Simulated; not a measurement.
Molecule: H5S, net charge 0, doublet state. SMILES: [S@OH30]([H])([H])([H])([H])[H]
Structure (B3LYP-D3(BJ)/def2-TZVP minimum search):
```
S
H 1 1.3459
H 1 1.4814 2 89.03
H 1 1.4814 2 89.03 3 -90.00
H 1 1.4814 2 89.03 3 -180.00
H 1 1.4814 2 89.03 3 90.00
```
Charge 0, spin multiplicity 2.

Wanted: enthalpy of formation at 298 K, in kcal/mol. Terms: dispersion terms only where a functional's name holds one; six Cartesian d functions in 6-31G* and its kin unless marked 5d; frozen cores in correlated levels; non-relativistic; spin-orbit terms left out; open shells spin-unrestricted. CBS(X,Y): correlation extrapolated as X^-3; Hartree-Fock from the larger set. First-principles rows: single points at B3LYP-D3(BJ) geometries, with unscaled harmonic terms from B3LYP/6-31G* at its own minima, enthalpies of formation by atomisation with measured atoms.

```tsv
species	coefficient	E at MP2/6-31G*, Eh	E at wB97X-V/def2-TZVPD, Eh	H(298 K) - E, kcal/mol
[H][S@OH20]([H])([H])([H])[H] (H5S)	+1	-400.27423	-400.91705	27.15
H atom	-5	-0.49823	-0.50049	-
S atom	-1	-397.55338	-398.04881	-
```

The atoms take no thermal term, since their enthalpies of formation at 0 K are used: the result is the sum of coefficient times E, plus the molecule's thermal term, plus number times (enthalpy of formation minus H(298) - H(0)) over the atoms. Measured values of the atoms (G2/97 table in ASE), kcal/mol:

| atom | number | enthalpy of formation of the gas at 0 K | H(298) - H(0) of the element's standard state |
|---|---|---|---|
| H | 5 | 51.63 | 1.01 |
| S | 1 | 65.66 | 1.05 |

Coupled cluster is a level with limits of its own, used here on species with T1 under 0.025 (0.045 for open shells) and stable references: CCSD(T)/CBS(cc-pV(T+d)Z,cc-pV(Q+d)Z). Value to compare with, CCSD(T)/CBS(cc-pV(T+d)Z,cc-pV(Q+d)Z): 115.5 kcal/mol. 1 Eh = 627.5095 kcal/mol.

Task: Compute it at each level from the table, and compare with CCSD(T)/CBS(cc-pV(T+d)Z,cc-pV(Q+d)Z).

Result: 
- MP2/6-31G*: the sum of coefficient times E is -0.22970 Eh, or -144.14 kcal/mol; the thermal terms add 27.15; the atoms' measured terms add 317.71. Result: 200.7 kcal/mol. Its difference against CCSD(T)/CBS(cc-pV(T+d)Z,cc-pV(Q+d)Z) is 85.2 kcal/mol.
- wB97X-V/def2-TZVPD: the sum of coefficient times E is -0.36579 Eh, or -229.54 kcal/mol; the thermal terms add 27.15; the atoms' measured terms add 317.71. Result: 115.3 kcal/mol. Its difference against CCSD(T)/CBS(cc-pV(T+d)Z,cc-pV(Q+d)Z) is -0.2 kcal/mol.
